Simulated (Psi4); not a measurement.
# BP86/cc-pVDZ (sweep point 3) run of C2H7P (dimethylphosphine)

Aim: the vertical ionisation energy of C2H7P (dimethylphosphine) at BP86/cc-pVDZ (sweep point 3), from 2 runs. 

The results are computed with Psi4 1.11.

4 further runs of the same task are left out: 4 set aside as unsound or not needed.

### 1 The system as given

C2H7P has 10 atoms, charge 0, and is taken as a singlet. As SMILES, `CPC`. The shape is that of a PBE0-D4/def2-TZVP optimisation.

Bond lengths: C1–P2 1.844 Å, P2–C3 1.844 Å, C1–H4 1.092 Å, C1–H5 1.092 Å, C1–H6 1.092 Å, P2–H7 1.422 Å, C3–H8 1.092 Å, C3–H9 1.092 Å, C3–H10 1.092 Å. Some angles: C1–P2–C3 100.2°, C1–P2–H7 97.1°, C3–P2–H7 97.1°, P2–C1–H4 113.1°, P2–C1–H5 109.3°, P2–C1–H6 108.8°, P2–C3–H8 108.8°, P2–C3–H9 109.3°, P2–C3–H10 113.1°, H4–C1–H5 109.1°.

### 2 A single-point energy at BP86/cc-pVDZ (sweep point 3)

job.inp reads:

```
memory 1.6 GB

molecule geom {
  0 1
  C     -1.77613469     1.06344338    -1.72386486
  P      1.21271284     1.61002776    -0.01906734
  C      1.22803852    -1.15409354     2.10171560
  H     -1.97516064    -0.87261883    -2.40887169
  H     -1.89632127     2.36002227    -3.32402825
  H     -3.35152377     1.48736564    -0.45924124
  H      2.85178569     0.59874083    -1.89242843
  H     -0.17158713    -0.85963641     3.59004500
  H      3.07541588    -1.30995815     3.00670544
  H      0.80279345    -2.92331183     1.12897908
  units bohr
  symmetry c1
}

set {
  basis                cc-pVDZ
  puream               true
  scf_type             pk
  dft_radial_points    99
  dft_spherical_points 590
  d_convergence        0.0001
  e_convergence        0.0001
}

E, wfn = energy('bp86', return_wfn=True)
print_variables()
```

Launch:

```bash
psi4 job.inp job.out -n 1
```

job.out:

```text
[...]
  Running in c1 symmetry.
[...]
  Nuclear repulsion =  113.554273328430682
[...]
  Multiplicity = 1
[...]
  Nalpha       = 17
  Nbeta        = 17
[...]
    Number of basis functions: 81
[...]
   @RKS iter   1:  -421.31189604060808    1.73096e-02   1.17614e-02 DIIS/ADIIS
[...]
   @RKS iter   6:  -421.80220657481073   -4.26903e-05   2.68452e-05 DIIS
[...]
    Orbital Energies [Eh]
    ---------------------
    Doubly Occupied:
       1A    -76.359583     2A     -9.910837     3A     -9.910825
       4A     -6.302549     5A     -4.520754     6A     -4.520747
       7A     -4.514878     8A     -0.680439     9A     -0.626695
      10A     -0.502742    11A     -0.389617    12A     -0.381034
      13A     -0.360748    14A     -0.355014    15A     -0.300649
      16A     -0.297445    17A     -0.201003
[...]
  @RKS Final Energy:  -421.80220657481073
   => Energetics <=
    Nuclear Repulsion Energy =            113.5542733284306820
    One-Electron Energy =                -804.2491133275776747
    Two-Electron Energy =                 305.6390073905798772
    DFT Exchange-Correlation Energy =     -36.7463739662436168
    Empirical Dispersion Energy =           0.0000000000000000
    VV10 Nonlocal Energy =                  0.0000000000000000
    Total Energy =                       -421.8022065748107252
[...]
 Multipole Moments:
 ------------------------------------------------------------------------------------
     Multipole            Electronic (a.u.)      Nuclear  (a.u.)        Total (a.u.)
 ------------------------------------------------------------------------------------
 L = 1.  Multiply by 2.5417464519 to convert [e a0] to [Debye]
 Dipole X            :          2.1399433           -2.3793677           -0.2394244
 Dipole Y            :          3.3702608           -3.8119922           -0.4417314
 Dipole Z            :          0.2731203           -0.3411501           -0.0680298
 Magnitude           :                                                    0.5070293
[...]
```

It took 18 s on 1 thread of Intel Xeon at 2.70GHz, shared host; peak memory 1 GiB.

### 3 The doublet cation

c2h7p.in reads:

```
memory 1.6 GB

molecule molecule1 {
  1 2
  C     -1.77613469     1.06344338    -1.72386486
  P      1.21271284     1.61002776    -0.01906734
  C      1.22803852    -1.15409354     2.10171560
  H     -1.97516064    -0.87261883    -2.40887169
  H     -1.89632127     2.36002227    -3.32402825
  H     -3.35152377     1.48736564    -0.45924124
  H      2.85178569     0.59874083    -1.89242843
  H     -0.17158713    -0.85963641     3.59004500
  H      3.07541588    -1.30995815     3.00670544
  H      0.80279345    -2.92331183     1.12897908
  units bohr
  symmetry c1
}

set {
  basis                cc-pVDZ
  reference            uks
  puream               true
  scf_type             pk
  dft_radial_points    99
  dft_spherical_points 590
  d_convergence        0.0001
  e_convergence        0.0001
  maxiter              100
}

energy_value, wavefunction = energy('bp86', return_wfn=True)
```

Launch:

```bash
psi4 -i c2h7p.in -o c2h7p.out -n 1
```

c2h7p.out:

```text
[...]
  Running in c1 symmetry.
[...]
  Nuclear repulsion =  113.554273328430682
[...]
  Multiplicity = 2
[...]
  Nalpha       = 17
  Nbeta        = 16
[...]
    Number of basis functions: 81
[...]
   @UKS iter   1:  -421.02371909432696    3.05487e-01   1.13329e-02 DIIS/ADIIS
[...]
   @UKS iter   7:  -421.47576412351759   -1.37423e-05   1.94738e-05 DIIS
[...]
   @S^2 Observed:                7.518184655E-01
[...]
    Orbital Energies [Eh]
    ---------------------
    Alpha Occupied:
       1A    -76.675474     2A    -10.139451     3A    -10.139437
       4A     -6.615204     5A     -4.836468     6A     -4.830596
       7A     -4.830345     8A     -0.928590     9A     -0.851982
      10A     -0.758254    11A     -0.627276    12A     -0.604076
      13A     -0.591737    14A     -0.571883    15A     -0.540065
      16A     -0.531357    17A     -0.502867
    Alpha Virtual:
      18A     -0.231984    19A     -0.225988    20A     -0.147984
      21A     -0.118014    22A     -0.103635    23A     -0.088573
      24A     -0.078652    25A     -0.066627    26A     -0.049506
[...]
  @UKS Final Energy:  -421.47576412351759
   => Energetics <=
    Nuclear Repulsion Energy =            113.5542733284306820
    One-Electron Energy =                -795.5193338546087034
    Two-Electron Energy =                 296.9256262397717023
    DFT Exchange-Correlation Energy =     -36.4363298371112876
    Empirical Dispersion Energy =           0.0000000000000000
    VV10 Nonlocal Energy =                  0.0000000000000000
    Total Energy =                       -421.4757641235175925
[...]
 Multipole Moments:
 ------------------------------------------------------------------------------------
     Multipole            Electronic (a.u.)      Nuclear  (a.u.)        Total (a.u.)
 ------------------------------------------------------------------------------------
 L = 1.  Multiply by 2.5417464519 to convert [e a0] to [Debye]
 Dipole X            :          2.4048506           -2.3793677            0.0254829
 Dipole Y            :          3.6769163           -3.8119922           -0.1350759
 Dipole Z            :          0.2428584           -0.3411501           -0.0982918
 Magnitude           :                                                    0.1689857
[...]
```

Run time: 25 s. Hardware: 1 thread of Intel Xeon at 2.70GHz, shared host; peak memory 1 GiB.

### 4 Summary of results

At BP86/cc-pVDZ (sweep point 3):

```
                                          quantity          value
                       singlet C2H7P: total energy  -421.80221 Eh
                      singlet C2H7P: dipole moment         1.29 D
                        singlet C2H7P: HOMO energy       -5.47 eV
                        singlet C2H7P: LUMO energy        0.42 eV
                      singlet C2H7P: HOMO–LUMO gap        5.89 eV
                      doublet cation: total energy  -421.47576 Eh
doublet cation: HOMO energy (highest over α and β)      -13.68 eV
 doublet cation: LUMO energy (lowest over α and β)      -12.14 eV
                              doublet cation: ⟨S²⟩          0.752
vertical ionisation energy (to the doublet cation)       8.883 eV
```

In words: The vertical ionisation energy comes to 8.88 eV (857 kJ/mol). The negative HOMO energy of the first species, 5.47 eV, lies 3.41 eV below that difference.
